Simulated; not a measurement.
Program: an electronic-structure code.

input.yaml

```yaml
crystal:
  periodic: [false, false, false]
  atoms:
    - { symbol: C, position_ang: [-0.946958, 0.838258, -0.58125] }
    - { symbol: B, position_ang: [0.098406, -0.317144, -0.434111] }
    - { symbol: C, position_ang: [0.902256, -0.645538, 0.868075] }
    - { symbol: H, position_ang: [-1.917037, 0.419001, -0.887741] }
    - { symbol: H, position_ang: [-0.658928, 1.497272, -1.413595] }
    - { symbol: H, position_ang: [-1.100099, 1.451515, 0.312767] }
    - { symbol: H, position_ang: [0.302832, -1.008365, -1.40273] }
    - { symbol: H, position_ang: [0.74398, -1.696265, 1.15196] }
    - { symbol: H, position_ang: [0.678431, -0.011357, 1.732122] }
    - { symbol: H, position_ang: [1.980317, -0.578578, 0.657404] }
magnetization:
  spin_polarized: true
basis:
  gaussian: { orbitals: "6-31G*" }
hamiltonian:
  xc: pbe0
  dispersion: d4
neb:
  order_check: false
  images: 5
  f_tol: 0.2
  max_iterations: 8
  final_atoms:
    - { symbol: C, position_ang: [-0.88369568, 0.87450165, -0.60503847] }
    - { symbol: B, position_ang: [0.10871517, -0.32655331, -0.45664122] }
    - { symbol: C, position_ang: [0.84225818, -0.69095597, 0.87682934] }
    - { symbol: H, position_ang: [-1.89730659, 0.43661644, -0.6184986] }
    - { symbol: H, position_ang: [-0.78822953, 1.3994185, -1.56323668] }
    - { symbol: H, position_ang: [-0.85987622, 1.60017702, 0.21530344] }
    - { symbol: H, position_ang: [0.31814281, -1.01396555, -1.42637178] }
    - { symbol: H, position_ang: [0.8984293, -1.77136351, 1.05508724] }
    - { symbol: H, position_ang: [0.45475894, -0.19165794, 1.77140976] }
    - { symbol: H, position_ang: [1.89000363, -0.36741833, 0.75405798] }
  initial_path: idpp
  relax_end_points: true
```

Launched with:

```bash
$ dft run input.yaml --threads 1 --pin off --max-ram 2048MiB --backend cpu --events-out ev --progress --plain --runs-dir out
```

What happens when this is run?

The input was rejected before any iteration.

```
Error: invalid value for `basis.gaussian`: such a run doesn't read neb.relax_end_points; remove what it names
```

Run time: the PBE0-D4/6-31G* path search behind this (10 atoms in its input) lasted 0.02 s of wall time on one thread of Intel Xeon 6975P-C (Granite Rapids). The host was shared with other jobs. The program was a development build.
